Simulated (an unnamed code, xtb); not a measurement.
**Ranking isomers of C4H7N2+**

4 gas-phase structures of C4H7N2+, from a drawn sample of its isomers (lower ones may exist). Each was relaxed with GFN2-xTB:

A. `C=[N+]1CC(=N)C1`, a singlet
B. `Cc1c[nH+]c[nH]1`, a singlet
C. `C[N+](C)=CC#N`, a singlet
D. `Cc1[nH]cc[nH+]1`, a singlet

Q: Make a reasoned guess at their ranking by r2SCAN-D4/def2-SVP single-point energy.

A: Calculated order at r2SCAN-D4/def2-SVP: D (0.000), B (0.106), C (2.951), A (3.266) eV.

Energies above the lowest of each column, in eV; the last columns are at PBE0-D3(BJ)/def2-SVP geometries and were run for some of them only (a dash: not run or not comparable):

| structure | GFN2-xTB | HF/STO-3G | r2SCAN-D4/def2-SVP | PBE0-D3(BJ)/def2-SVP | CCSD(T)/def2-SVP + ΔMP2/def2-TZVPP |
| --- | --- | --- | --- | --- | --- |
| D | 0.000 | 0.000 | 0.000 | 0.000 | 0.000 |
| B | 0.104 | 0.181 | 0.106 | 0.108 | 0.100 |
| C | 2.977 | 2.676 | 2.951 | 3.022 | 2.313 |
| A | 2.868 | 3.217 | 3.266 | – | – |

Every level run on D puts it lowest or level with the lowest. Frequencies (GFN2-xTB) were run for B, C, D alone. ΔMP2 is the change of the MP2 energy from the smaller to the larger basis.

Over these structures GFN2-xTB departs from r2SCAN-D4/def2-SVP by 0.152 eV on average once a common shift is removed. The r2SCAN-D4/def2-SVP energy: about 2.6 s on a shared host (unnamed code).

Hardware used for the timed runs behind this: 2 threads of Intel Xeon at 2.7 GHz. The machines were shared, and the unnamed code was a development build.
